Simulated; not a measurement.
The input, for the program:

```yaml
crystal:
  periodic: [false, false, false]
  atoms:
    - {symbol: P, position_ang: [0.000410, 0.075491, 1.482258]}
    - {symbol: P, position_ang: [-0.001097, -0.100946, -1.530751]}
    - {symbol: H, position_ang: [0.001413, 0.336220, 2.890757]}
    - {symbol: H, position_ang: [-0.002702, -1.330867, 1.673933]}
    - {symbol: H, position_ang: [1.033146, 0.875712, -1.536829]}
    - {symbol: H, position_ang: [-1.010723, 0.901145, -1.537658]}
basis:
  gaussian: {orbitals: def2-SVP}
total_charge: 1
magnetization: {spin_polarized: false, initial_magnetization: 3}
correlation: {active_space: {ras: {orbitals: [5, 3, 38], electrons: 13, max_holes: 2, max_particles: 2}, fixed_orbitals: true}}
```

```sh
$ dft run in.yaml --threads 1 --pin off --events-out ev --progress --plain --max-ram 2393MiB
```

The program prints:

```
530 factors; integrals over basis functions are off by at most 1.3e-3 eV
mean field evaluation 1: about -18588.7545 eV, gradient 1.2e1 eV
mean field evaluation 2: about -18588.7590 eV, gradient 1.2e1 eV
mean field evaluation 4: about -18589.8219 eV, gradient 2.3e0 eV
mean field evaluation 8: about -18589.8784 eV, gradient 2.3e-1 eV
mean field evaluation 16: about -18589.5890 eV, gradient 7.8e-1 eV
mean field evaluation 32: about -18589.8244 eV, gradient 1.7e0 eV
mean field -18589.87984877 eV, -683.1654837691 hartree, gradient 2.8e-6 eV, S^2 3.750000; 2 other end points of the search recorded, 0 dependent functions left out
reference -18589.87984877 eV, -683.1654837691 hartree; 18, 15 occupied and 38, 41 virtual orbitals, 530 factors
state -18596.10516982 eV, -683.3942600980 hartree
Total energy: -18596.10516982 eV, -683.3942600980 hartree
```

Natural occupations: 1.9748 1.9706 1.9640 1.9612 1.9574 0.9979 0.9933 0.9930 0.0276 0.0212 0.0199 0.0170 0.0088 0.0082 0.0078 0.0074 0.0072 0.0071 0.0068 0.0067 0.0061 0.0059 0.0046 0.0033.

Ran on 1 thread of Intel Xeon, shared host: 36 s wall, 0.2 GiB peak host memory.
